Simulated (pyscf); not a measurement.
## H₂ split between Si and a departing NH₂ group: HN=Si(NH₂)–NH₂ + NH₂• + H₂ → •HN–SiH(NH₂)–NH₂ + NH₃

Gas phase, doublet surface, charge 0. Bonds broken: H7–H13 and, counted from the bound adduct on the reactant side, Si2–N12. Bonds formed: Si2–H7, N12–H13. Structures and frequencies: ωB97X-D3(BJ)/def2-SVP in PySCF.

Transition state (Å):

```xyz
14

N      0.2492    -0.2060     1.2970
Si    -0.9462     0.1848     0.2579
N     -1.1334    -0.8195    -1.1068
N     -2.4382     0.9419     0.5912
H      2.2178     1.3823     1.1441
H      0.2325     0.1241     2.2585
H     -0.2403     1.7449    -0.7036
H     -1.5483    -0.5030    -1.9752
H     -0.4642    -1.5681    -1.2464
H     -3.2871     0.7319     0.0802
H     -2.5499     1.6915     1.2623
N      1.9123     1.1073     0.2060
H      0.5952     1.5602    -0.4127
H      2.3289     0.1877     0.0382
```

One imaginary mode, 747i cm⁻¹; descent along it reached the two sides named, in the forms told below.

| bond | change | reactant side (Å) | saddle | product side |
|---|---|---|---|---|
| H7–H13 | breaks | 0.762 | 0.904 | 2.6 |
| Si2–H7 | forms | 3.9 | 1.964 | 1.499 |
| N12–H13 | forms | 4.0 | 1.524 | 1.021 |

Electronic energies relative to the separated reactants (kcal/mol):

```tsv
level	barrier	reaction energy	reverse barrier
ωB97X-D3(BJ)/def2-TZVP	3.9	-49.1	53.0
PBE/def2-TZVP	-5.4	-46.0	40.7
r²SCAN/def2-TZVP	-0.9	-46.7	45.8
B3LYP-D3(BJ)/def2-TZVP	0.7	-46.2	46.9
PBE0-D3(BJ)/def2-TZVP	-1.6	-49.8	48.3
M06-2X/def2-TZVP	5.9	-47.6	53.5
ωB97M-D3(BJ)/def2-TZVP	4.0	-48.0	51.9
HF/def2-TZVP	29.0	-50.9	79.9
```

With ωB97M-D3(BJ)/def2-TZVP energies and thermal terms (ideal gas, 1 atm, RRHO with modes under 100 cm⁻¹ raised to 100, one conformer, R ln 2 for chiral ones without a mode under 150 cm⁻¹), in kcal/mol:

| T (K) | ΔH‡ | ΔG‡ | ΔH | ΔG |
|---|---|---|---|---|
| 298 | 7.3 | 26.5 | -42.0 | -33.6 |
| 600 | 7.1 | 46.1 | -42.9 | -24.6 |
| 900 | 7.9 | 65.4 | -43.1 | -15.4 |
| 1200 | 9.1 | 84.4 | -42.9 | -6.2 |

On the reactant side the descent ends in a bound adduct, •HN–Si(NH₂)₃ beside H₂. The descent stopped before this adduct was fully relaxed, so no well depth is given; the barriers above are counted from the separated species, not from the adduct. At PBE, r²SCAN, PBE0-D3(BJ) the saddle lies under the separated reactants, which points to a path from their complex (located at ωB97X-D3(BJ) alone). This saddle turned up in a search for another step; its sides and bond changes are read from the two ends of the descent. •HN–SiH(NH₂)–NH₂ lies 16.4 kcal/mol over its isomer H₂N–Si•(NH₂)–NH₂ (electronic energy, ωB97M-D3(BJ)/def2-TZVP). This is the saddle that the search found; another between the same sides may lie lower.
